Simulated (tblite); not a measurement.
Species: C6H10 (charge +1 and doublet state).
Atom-mapped SMILES: `[CH3:1][CH:2]([CH3:3])[CH:4]1[CH:5][CH+:6]1` (hydrogens: H7, H8, H9 on C1; H10 on C2; H11, H12, H13 on C3; H14 on C4; H15 on C5; H16 on C6)

Structure used (GFN2-xTB), in Å, numbered top down from 1:
```
atom  x, y, z in Å
C1    -0.8082    1.2524    0.2217
C2    -0.4344   -0.2068    0.3226
C3    -1.4658   -1.1276   -0.2933
C4     1.0059   -0.5347   -0.0858
C5     2.2760    0.0610    0.4637
C6     1.8449    0.5669   -0.6596
H7    -0.9533    1.5552   -0.8155
H8    -1.7589    1.4261    0.7242
H9    -0.0514    1.8977    0.6634
H10   -0.3898   -0.4768    1.3993
H11   -2.4503   -0.9400    0.1319
H12   -1.5525   -0.9394   -1.3641
H13   -1.2161   -2.1755   -0.1482
H14    1.0980   -1.5815   -0.3722
H15    3.0145   -0.0851    1.2164
H16    1.8339    1.3169   -1.4158
```

The geometry is computed with GFN2-xTB (gas phase). This method treats the open shell by occupation alone, without spin polarisation.

Take the most abundant isotopes and a rigid rotor. The values belong to one conformer with, in the numbering `[CH3:1][CH:2]([CH3:3])[CH:4]1[CH:5][CH+:6]1`, C1–C2–C4–C5 56°.

What are A, B and C (MHz)?

Ia = 77.68, Ib = 193.36, Ic = 231.74 u·Å²; 505379 MHz·u·Å²/I gives A = 6506, B = 2614, C = 2181 MHz.

Classify the top.

An asymmetric top; Ray's κ = -0.800.

Is it planar, by Δ = Ic − Ia − Ib?

Not planar: Δ = Ic − Ia − Ib = -39.30 u·Å². For a rigid frame Δ = −2 Σ m c², so Σ m c² = 19.65 u·Å² lies off the ab plane: 9.21 from hydrogen and 10.44 from heavier atoms. The atom farthest from that plane is 1.50 Å away.

Give the other two planar moments, Paa and Pbb, and the rms extents of the mass along the axes.

Paa = Σ m a² = (Ib + Ic − Ia)/2 = 173.71 and Pbb = Σ m b² = (Ia + Ic − Ib)/2 = 58.03 u·Å². With the mass M = 82.08 u, the rms extents √(P/M) along a, b and c are 1.45, 0.84, 0.49 Å.

Where do the levels up to J = 4 lie, in K?

Above 0(0,0), as E/k:
J = 1: 1(0,1) 0.230, 1(1,1) 0.417, 1(1,0) 0.438
J = 2: 2(0,2) 0.689, 2(1,2) 0.856, 2(1,1) 0.919, 2(2,1) 1.479, 2(2,0) 1.481
J = 3: 3(0,3) 1.372, 3(1,3) 1.514, 3(1,2) 1.639, 3(2,2) 2.169, 3(2,1) 2.177, 3(3,1) 3.156, 3(3,0) 3.156
J = 4: 4(0,4) 2.277, 4(1,4) 2.390, 4(1,3) 2.597, 4(2,3) 3.088, 4(2,2) 3.112, 4(3,2) 4.080, 4(3,1) 4.080, 4(4,1) 5.457, 4(4,0) 5.457
The levels of one J sum to (2J + 1)J(J + 1)(A + B + C)/3.

For this open shell read J as N, the rotation without spin; fine and hyperfine splittings come on top. Its GFN2-xTB frequencies are all real (lowest 66 cm⁻¹). These are rigid-rotor constants of the computed structure; measured ground-state constants (B0) also hold zero-point vibration.

Wall time of the runs with 16 atoms in the input: GFN2-xTB harmonic vibrations run, 0.31 s; GFN2-xTB geometry optimisation, 0.52 s. They ran on one thread of Arm Neoverse V2. Each time covers all that its run computed. The hosts were shared, so the times are rough.
